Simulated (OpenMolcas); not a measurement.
# doublet [BH3]+: a chain of runs

Aim: a series of 9 runs (ROHF/6-31G, CASSCF(5,7)/6-31G, CASPT2(5,7)/6-31G, CASPT2[IPEA 0](5,7)/6-31G, SC-NEVPT2(5,7)/6-31G, PC-NEVPT2(5,7)/6-31G, MC-PDFT[tPBE](5,7)/6-31G, MRCI(5,7)/6-31G, and more) of doublet [BH3]+. 

The calculation is run with OpenMolcas 26.06.

### 1 Starting point

[BH3]+ has 4 atoms, charge +1, and is taken as a doublet. As SMILES of the parent species, `B`. Geometry: relaxed at PBE0-D4/def2-TZVP. That shape belongs to the parent species and isn't relaxed for this state.

Bond lengths: B1–H2 1.193 Å, B1–H3 1.193 Å, B1–H4 1.193 Å. Angles: H2–B1–H3 120.0°, H2–B1–H4 120.0°, H3–B1–H4 120.0°.

### 2 A single-point energy at ROHF/6-31G (run 1)

step1.input

```
&GATEWAY
BASLIB
$CurrDir
COORD
4
bohr
B      0.02626719    -0.02853486    -0.00963760
H      1.85608900     0.72130846     1.07487622
H     -0.52194236    -2.21438107     0.08125822
H     -1.25553404     1.40765699    -1.18466931
BASIS
6-31G
GROUP
NoSym
&SEWARD
&SCF
UHF
CHARGE
1
SPIN
2
PRORBITALS
1 1
&RASSCF
FILEORB
$Project.UnaOrb
SPIN
2
NACTEL
1 0 0
INACTIVE
3
RAS2
1
OUTORBITALS
Canonical
ORBLISTING
Nothing
```

The basis set 6-31G is read from a file made from the Basis Set Exchange's data (not shown).

Launch:

```
$ export MOLCAS_MEM=1860
$ pymolcas step1.input > step1.log
```

What it wrote:

```text
--- Start Module: gateway ---
[...]
--- Stop Module: gateway /rc=_RC_ALL_IS_WELL_ ---
[...]
      Basis functions           15
[...]
--- Start Module: scf ---
[...]
       Convergence after  46 Iterations
[...]
::    Total SCF energy                                -25.9171059700
[...]
      Total spin, S                                     0.5120468059
[...]
--- Stop Module: scf /rc=_RC_ALL_IS_WELL_ ---
[...]
--- Start Module: rasscf ---
[...]
      Number of active orbitals                  1
[...]
      Spin quantum number                      0.5
[...]
      Active orbitals                            1
[...]
      Number of CSFs                             1
[...]
      Number of root(s) required                 1
[...]
      Convergence after 21 iterations
[...]
      printout of CI-coefficients larger than  0.05 for root  1
      energy=     -25.913381
      conf/sym  1     Coeff  Weight
             1  u   1.00000 1.00000
      Natural orbitals and occupation numbers for root  1
      sym 1:   1.000000
      ************************************************************************************************************************
      *                                                    Final results                                                     *
[...]
::    RASSCF root number  1 Total energy:    -25.91338072
[...]
      Total electronic charge=    7.000000
      Total            charge=    1.000000
[...]
      Dipole Moment (debye):
      Origin of the operator (angstrom)=    0.0139   -0.0151   -0.0051
                   X= -7.9007E-01               Y=  8.8562E-01               Z= -7.2451E-01           Total=  1.3905E+00
      Center of Charge (angstrom)
[...]
--- Stop Module: rasscf /rc=_RC_ALL_IS_WELL_ ---
[...]
```

It took 4.5 s on 1 thread of Intel Xeon Platinum 8259CL at 2.50GHz (Skylake/Cascade Lake), shared host; peak memory 0.37 GiB.

### 3 The energy at CASSCF(5,7)/6-31G (run 2)

step2.input

```
* BH3 CASSCF
&GATEWAY
BasLib
$CurrDir
Coord
4
bohr
B      0.02626719    -0.02853486    -0.00963760
H      1.85608900     0.72130846     1.07487622
H     -0.52194236    -2.21438107     0.08125822
H     -1.25553404     1.40765699    -1.18466931
Basis
6-31G
Group
NoSym
&SEWARD
&RASSCF
FileOrb
$CurrDir/step1.RasOrb
Spin
2
Nactel
5 0 0
Inactive
1
Ras2
7
OrbListing
Nothing
OrbAppear
Compact
```

The basis set 6-31G is read from a file made from the Basis Set Exchange's data (not shown).

Launch:

```
$ export MOLCAS_MEM=1860
$ pymolcas step2.input > step2.log
```

What it wrote:

```text
--- Start Module: gateway ---
[...]
--- Stop Module: gateway /rc=_RC_ALL_IS_WELL_ ---
--- Start Module: seward ---
[...]
      Basis functions           15
--- Stop Module: seward /rc=_RC_ALL_IS_WELL_ ---
--- Start Module: rasscf ---
[...]
      Number of active orbitals                  7
[...]
      Spin quantum number                      0.5
[...]
      Active orbitals                            7
[...]
      Number of CSFs                           490
[...]
      Number of root(s) required                 1
[...]
      Convergence after 34 iterations
[...]
      printout of CI-coefficients larger than  0.05 for root  1
      energy=     -25.963627
      conf/sym  1111111     Coeff  Weight
             1  22u0000  -0.97948 0.95938
            24  2ud0u00  -0.09361 0.00876
            32  202000u   0.05547 0.00308
            81  2uu0d00  -0.05489 0.00301
           144  20u0200  -0.06399 0.00409
           165  02u0020  -0.08488 0.00721
      Natural orbitals and occupation numbers for root  1
      sym 1:   1.973161   1.960948   1.002774   0.009809   0.023720   0.018951   0.010637
      ************************************************************************************************************************
      *                                                    Final results                                                     *
[...]
::    RASSCF root number  1 Total energy:    -25.96362691
[...]
      Total electronic charge=    7.000000
      Total            charge=    1.000000
[...]
      Dipole Moment (debye):
      Origin of the operator (angstrom)=    0.0139   -0.0151   -0.0051
                   X=  4.0611E-02               Y=  9.0970E-01               Z= -1.6520E-01           Total=  9.2547E-01
      Center of Charge (angstrom)
[...]
--- Stop Module: rasscf /rc=_RC_ALL_IS_WELL_ ---
[...]
```

It took 3.9 s on 1 thread of Intel Xeon Platinum 8259CL at 2.50GHz (Skylake/Cascade Lake), shared host; peak memory 0.37 GiB.

Runs 3 to 8 aren't shown in full; the table further down has their settings and results.

### 4 The energy at MRACPF(5,7)/6-31G (run 9)

step9.inp

```
&GATEWAY
  BasLib=$CurrDir
  Coord
  4
  bohr
  B      0.02626719    -0.02853486    -0.00963760
  H      1.85608900     0.72130846     1.07487622
  H     -0.52194236    -2.21438107     0.08125822
  H     -1.25553404     1.40765699    -1.18466931
  Basis=6-31G
  Group=NoSym

&SEWARD

&RASSCF
  FileOrb=$CurrDir/step2.RasOrb
  Spin=2
  Nactel=5 0 0
  Inactive=1
  Ras2=7
  OrbListing=Nothing
  OrbAppear=Compact

&MOTRA
  LumOrb
  Frozen=1

&GUGA
  Electrons=5
  Spin=2
  Inactive=0
  Active=7
  CIAll=1

&MRCI
  ACPF
```

The basis set 6-31G is read from a file made from the Basis Set Exchange's data (not shown).

Launch:

```
$ export MOLCAS_MEM=1860
$ pymolcas step9.inp > step9.log
```

What it wrote:

```text
--- Start Module: gateway ---
[...]
--- Stop Module: gateway /rc=_RC_ALL_IS_WELL_ ---
[...]
      Basis functions           15
[...]
      Number of active orbitals                  7
[...]
      Spin quantum number                      0.5
[...]
      Active orbitals                            7
[...]
      Number of CSFs                           490
[...]
      Number of root(s) required                 1
[...]
      Convergence after  5 iterations
[...]
      printout of CI-coefficients larger than  0.05 for root  1
      energy=     -25.963627
      conf/sym  1111111     Coeff  Weight
             1  22u0000  -0.97948 0.95939
            24  2ud0u00  -0.09348 0.00874
            32  202000u   0.05537 0.00307
            81  2uu0d00  -0.05482 0.00301
           144  20u0200  -0.06403 0.00410
           165  02u0020  -0.08488 0.00720
      Natural orbitals and occupation numbers for root  1
      sym 1:   1.973150   1.960961   1.002778   0.009809   0.023712   0.018956   0.010634
      ************************************************************************************************************************
      *                                                    Final results                                                     *
[...]
::    RASSCF root number  1 Total energy:    -25.96362691
[...]
      Dipole Moment (debye):
      Origin of the operator (angstrom)=    0.0139   -0.0151   -0.0051
                   X=  3.7828E-02               Y=  9.0968E-01               Z= -1.6709E-01           Total=  9.2567E-01
      Center of Charge (angstrom)
[...]
      *** WARNING: Default frozen orbitals is overwritten by user input.
      *** Default values:   1
[...]
--- Start Module: guga ---
[...]
--- Stop Module: guga /rc=_RC_ALL_IS_WELL_ ---
--- Start Module: mrci ---
[...]
       USE THE DEFAULT ACPF G-VALUE GFAC=  0.40000000000000002
[...]
    MR ACPF CALCULATION.
[...]
            REFERENCE CI ENERGY:   -25.96362691
[...]
        ACPF CORRELATION ENERGY:    -0.01502217
                    ACPF ENERGY:   -25.97864909
[...]
      Total electronic charge=    7.000000
      Total            charge=    1.000000
[...]
  ACPF State   1     Total energy:    -25.97864909
[...]
--- Stop Module: mrci /rc=_RC_ALL_IS_WELL_ ---
[...]
```

Wall time 4.5 s (1 thread of Intel Xeon Platinum 8259CL at 2.50GHz (Skylake/Cascade Lake), shared host); peak memory 0.37 GiB.

### 5 Overview of the runs

```csv
run,level,active rule,inactive,energy (Eh),wall time
1,ROHF/6-31G,–,–,-25.913381,4.5 s
2,"CASSCF(5,7)/6-31G",full valence,1,-25.963627,3.9 s
3,"CASPT2(5,7)/6-31G",full valence,1,-25.975511,2.6 s
4,"CASPT2[IPEA 0](5,7)/6-31G",full valence,1,-25.975882,2.8 s
5,"SC-NEVPT2(5,7)/6-31G",full valence,1,-25.974330,3.9 s
6,"PC-NEVPT2(5,7)/6-31G",full valence,1,-25.974604,2.9 s
7,"MC-PDFT[tPBE](5,7)/6-31G",full valence,1,-26.059769,2.9 s
8,"MRCI(5,7)/6-31G",full valence,1,-25.978568,3.9 s
9,"MRACPF(5,7)/6-31G",full valence,1,-25.978649,4.5 s
```

### 6 Outcome

| quantity | value |
| --- | --- |
| run 9, MRACPF(5,7)/6-31G: total energy | -25.97865 Eh |

In words: Below the ROHF energy at the same shape and in the same basis (6-31G): CASSCF(5,7) -50.2 mEh; CASPT2(5,7) -62.1 mEh; CASPT2[IPEA 0](5,7) -62.5 mEh; SC-NEVPT2(5,7) -60.9 mEh; PC-NEVPT2(5,7) -61.2 mEh; MRCI(5,7) -65.2 mEh. Active-space methods hold only the correlation inside their space unless a perturbation or CI step follows. All runs together took 32 s, the longest 4.5 s.
